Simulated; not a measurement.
Spin states of ammonia, started from a rough parent molecule geometry. Each multiplicity (1, 3) was relaxed separately, from its own frozen-core CCSD(T)/6-31G* geometry; that of the singlet:

```xyz
4

N      0.0059    -0.0033     0.2986
H     -0.5818    -0.7399    -0.0962
H     -0.3536     0.8736    -0.0829
H      0.9295    -0.1305    -0.1194
```

Charge 0. Energies are electronic, without zero-point terms. Runs at multiplicity 5 are not shown (unconverged, doubtful or too high), so this orders the listed states alone. The multiplicity alone is fixed; the spatial state is the one that the search reached.

Results with frozen-core full CI/6-31G* (restricted for the singlet, unrestricted otherwise):

```csv
state,ΔE (kcal/mol),<S²> of the reference,point group,bonding,Hessian
singlet,0.0,0.00,C3v,same bonds,minimum
triplet,101.9,2.01,Cs,separated H2N + H (closest contact H···H 3.3 Å),not converged to a minimum (a soft mode at 30i cm⁻¹ is left)
```

- singlet: Bond lengths (Å): N1–H2 1.022, N1–H3 1.022, N1–H4 1.022; angles (°): H2–N1–H3 105.8, H2–N1–H4 105.8, H3–N1–H4 105.8.
- triplet: Bond lengths (Å): N1–H3 1.036, N1–H4 1.036; angles (°): H3–N1–H4 102.8; closest contact between the pieces: H2···H4 3.33.

Full CI is exact only within this basis and frozen core, and gives the lowest state of the symmetry of its starting determinant.
triplet: Which piece holds the spin is not read from the run.
triplet: Distances between the pieces and their soft modes are only loosely converged.
